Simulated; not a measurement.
**Match the barriers**

Saddle point of CH₃FOS, singlet (CH₂OS ([O][CH][SH]) + HF → CH₂OS ([OH][CH][S]) + HF; bonds formed: H1–F7, O5–H6; bonds broken: H1–S2, H6–F7), PBE0-D4/def2-TZVP structure:

```json
{"atom": "H1", "x (Å)": "-0.4851", "y (Å)": "-1.2543", "z (Å)": "-0.1239"}
{"atom": "S2", "x (Å)": "0.9907", "y (Å)": "-1.0631", "z (Å)": "-0.4928"}
{"atom": "C3", "x (Å)": "0.7930", "y (Å)": "0.5634", "z (Å)": "-0.1034"}
{"atom": "H4", "x (Å)": "1.6587", "y (Å)": "1.2217", "z (Å)": "-0.2074"}
{"atom": "O5", "x (Å)": "-0.2723", "y (Å)": "1.0900", "z (Å)": "0.2997"}
{"atom": "H6", "x (Å)": "-1.0797", "y (Å)": "0.2505", "z (Å)": "0.3502"}
{"atom": "F7", "x (Å)": "-1.6053", "y (Å)": "-0.8083", "z (Å)": "0.2777"}
```

Computed with an electronic-structure code (basis: def2-TZVPP, with def2-QZVPP for the basis limit); correlated methods freeze the cores. B3LYP uses VWN-RPA correlation. Extrapolation: Hartree–Fock as exp(−7.88 √X), correlation as X^−2.97. Four methods, as single points on the PBE0-D4 structures, gave these electronic barriers from the start structure: 0.384, 0.481, 0.575, 1.110 eV.

**Question.** The methods were, in alphabetical order, B3LYP-D4, BLYP-D4, CCSD(T), HF. Which gave which? (Judge from chemistry; the calculation decides.)

**Answer.** Computed: BLYP-D4 0.384; B3LYP-D4 0.481; CCSD(T) 0.575; HF 1.110 eV. For comparison, CCSD(T) at an estimated basis limit (MP2 extrapolated from triple and quadruple zeta, plus CCSD(T) − MP2 in triple zeta) gives 0.573 eV.

No T1 diagnostic of these runs exceeds 0.019.

Labels in which every atom is bracketed show which atoms are joined, not bond orders.

For scale, one of the runs: CCSD(T)/def2-TZVPP, 177 basis functions, launched by `dft run in.yaml --threads 2 --pin off --events-out ev --progress --plain --max-ram 4352MiB`. Time: 41 s of wall clock on 2 CPU threads of an Arm Neoverse V2; the host was shared. Peak host memory: 1.7 GiB.
